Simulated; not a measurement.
in.yaml

```yaml
crystal:
  periodic: [false, false, false]
  atoms:
    - {symbol: Zr, position_ang: [-0.007790, 0.003541, 0.587404]}
    - {symbol: Si, position_ang: [0.095368, -0.012602, -1.730496]}
    - {symbol: H, position_ang: [-0.651072, -1.106858, -0.901490]}
    - {symbol: H, position_ang: [-0.753848, 1.137460, -0.871687]}
    - {symbol: H, position_ang: [-0.547442, 0.000073, -3.171037]}
basis:
  gaussian: {orbitals: def2-SVP}
total_charge: 1
magnetization: {spin_polarized: false}
correlation: {method: full_ci, electrons: outside_noble_gas}
accuracy: high
output: {forces: true}
```

```sh
$ dft run in.yaml --threads 1 --pin off --events-out ev --progress --plain --max-ram 2393MiB
```

Problem. One thing in this input was set wrong on purpose, beside settings that are merely unusual. What is the gravest fault, and what does the program do?

Solution. A method name that the input doesn't accept. How the run ends: refused.
```
Error: YAML parse error: error: line 13 column 23: unknown variant `full_ci`, expected one of mp2, rpa, ccsd, ccsd_t, bccd, bccd_t, ccsdt, ccsdt_q, ccsdt_q_b, ccsdtq, fci, sc_nevpt2, fic_nevpt4_sd, fic_mrcisd_q, fic_mrcisd_q_relaxed
  --> <input>:13:23
   |
11 | total_charge: 1
12 | magnetization: {spin_polarized: false}
13 | correlation: {method: full_ci, electrons: outside_noble_gas}
   |                       ^ unknown variant `full_ci`, expected one of mp2, rpa, ccsd, ccsd_t, bccd, bccd_t, ccsdt, ccsdt_q, ccsdt_q_b, ccsdtq, fci, sc_nevpt2, fic_nevpt4_sd, fic_mrcisd_q, fic_mrcisd_q_relaxed
14 | accuracy: high
15 | output: {forces: true}
   |
```

Timing: the CCSD(T)/def2-SVP run behind this (5 atoms in its input) lasted 0.03 s of wall time on one thread of AMD EPYC 7B13. The host was shared, and the program was a development build.
